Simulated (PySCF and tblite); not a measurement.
Values are calculated unless marked as measured or tabulated.
C₃H₄O₂, numbered as in [CH2:1]=[CH:2][O:3][CH:4]=[O:5]. The same 2 conformers on PBE0-D3(BJ)/def2-SVP geometries, with only the functional of the single-point energies changed (basis set def2-TZVP, solvent none (gas phase), D3(BJ) where defined; PySCF).

Torsions listed: C1–C2–O3–C4, C2–O3–C4–O5.

| conformer | shape | symmetry | dipole D |
| --- | --- | --- | --- |
| 1 | 180°, 0° | Cs | 1.63 |
| 2 | 0°, 0° | Cs | 1.75 |

Energies (kcal/mol) above conformer 1 and its weight at 298.15 K (thermal terms from GFN2-xTB):

```csv
functional,E(2) − E(1),weight of 1 (%)
PBE0,2.84,99
wB97X-D,2.86,99
B3LYP,?,?
BLYP,2.67,99
M06-2X,2.47,98
HSE06,2.87,99
BHandHLYP,2.63,99
```

**Question.** What does B3LYP give?

**Answer.** E(2) − E(1) = 2.64 kcal/mol, weight of conformer 1 99 %.

**Question.** How much does the choice of functional matter?

**Answer.** The widest range is that of E(2) − E(1), which runs from 2.47 (M06-2X) to 2.87 kcal/mol (HSE06), a spread of 0.40, against RT = 0.59.

Cost: 7 timed runs behind this (inputs of 9 atoms) took 8.5 to 27 s of wall time each (median 19 s), on one thread of Arm Neoverse V1. The hosts were shared with other jobs, which can slow a run.
